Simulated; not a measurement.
in.yaml

```yaml
crystal:
  periodic: [false, false, false]
  atoms:
    - {symbol: Si, position_ang: [0.000000, -0.066010, 1.277710]}
    - {symbol: Al, position_ang: [0.000000, 0.014356, -1.367591]}
    - {symbol: H, position_ang: [0.000000, 1.455013, 1.006599]}
basis:
  gaussian: {orbitals: "6-31++G**", fitting: {mean_field: def2-universal-jkfit}}
magnetization: {spin_polarized: false}
correlation: {method: ccsd_t, electrons: valence}
scf: {omitted_lower_state_checks: [cluster_reference]}
output: {forces: true}
```

```sh
$ dft run in.yaml --threads 1 --pin off --events-out ev --progress --plain --max-ram 2393MiB
```

Log:

```
these checks for a lower state are left out or cut short: cluster_reference
274 factors; integrals over basis functions are off by at most 3.7e-1 eV
mean field evaluation 1: about -14454.7857 eV, gradient 1.2e1 eV
mean field evaluation 2: about -14455.6490 eV, gradient 9.0e0 eV
mean field evaluation 4: about -14456.1163 eV, gradient 3.9e-1 eV
mean field evaluation 8: about -14456.2354 eV, gradient 8.8e-1 eV
mean field evaluation 16: about -14456.6794 eV, gradient 3.6e0 eV
mean field -14457.28443189 eV, -531.2954033726 hartree, gradient 2.5e-6 eV, S^2 0.000000; 5 other end points of the search recorded, 0 dependent functions left out; unrestricted orbitals would lower it
10 core orbitals not correlated: weight in the atoms' cores, before any rotation towards them, 1.000 or more for the frozen orbitals, at most 0.000 for the correlated occupied ones
reference -14457.28443189 eV, -531.2954033726 hartree; 4, 4 occupied and 38, 38 virtual orbitals, 274 factors
second order -3.11106177 eV of doubles, -0.00000000 eV of singles
cycle   1  -3.75183235 eV  change   -6.4e-1 eV  update   8.8e-2
cycle   2  -4.09059815 eV  change   -3.4e-1 eV  update   4.0e-2
cycle   3  -4.11346913 eV  change   -2.3e-2 eV  update   1.3e-2
cycle   4  -4.11545612 eV  change   -2.0e-3 eV  update   6.6e-3
cycle   5  -4.11760354 eV  change   -2.1e-3 eV  update   4.3e-3
cycle   6  -4.11765073 eV  change   -4.7e-5 eV  update   2.7e-3
cycle   7  -4.11849426 eV  change   -8.4e-4 eV  update   1.4e-3
cycle   8  -4.11919713 eV  change   -7.0e-4 eV  update   6.9e-4
cycle   9  -4.11884115 eV  change    3.6e-4 eV  update   3.0e-4
cycle  10  -4.11891270 eV  change   -7.2e-5 eV  update   1.3e-4
cycle  11  -4.11891590 eV  change   -3.2e-6 eV  update   6.4e-5
cycle  12  -4.11893306 eV  change   -1.7e-5 eV  update   2.5e-5
cycle  13  -4.11891753 eV  change    1.6e-5 eV  update   1.1e-5
cycle  14  -4.11890976 eV  change    7.8e-6 eV  update   4.8e-6
cycle  15  -4.11891023 eV  change   -4.6e-7 eV  update   2.5e-6
cycle  16  -4.11891215 eV  change   -1.9e-6 eV  update   1.4e-6
cycle  17  -4.11891283 eV  change   -6.8e-7 eV  update   7.6e-7
cycle  18  -4.11891268 eV  change    1.6e-7 eV  update   4.6e-7
perturbative correction -0.12771316 eV, -0.0046933722 hartree
the calculation of the forces begins
Total energy: -14461.53105773 eV, -531.4514639937 hartree
Atom 0 at     0.000000    -0.066010     1.277710 Å, force    -0.000000     0.138858    -0.174820 eV/Å
Atom 1 at     0.000000     0.014356    -1.367591 Å, force     0.000000    -0.018683     0.127653 eV/Å
Atom 2 at     0.000000     1.455013     1.006599 Å, force    -0.000000    -0.120175     0.047167 eV/Å
Dipole moment:     0.000000    -0.067546    -0.186033 e Å
Checks for a lower state left out: cluster_reference
```

Forces (eV/Å):
```
Si   0.000  0.139 -0.175
Al   0.000 -0.019  0.128
H    0.000 -0.120  0.047
```

Ran on 1 thread of Arm Neoverse V1, shared host: 1 s wall, 0.15 GiB peak host memory.
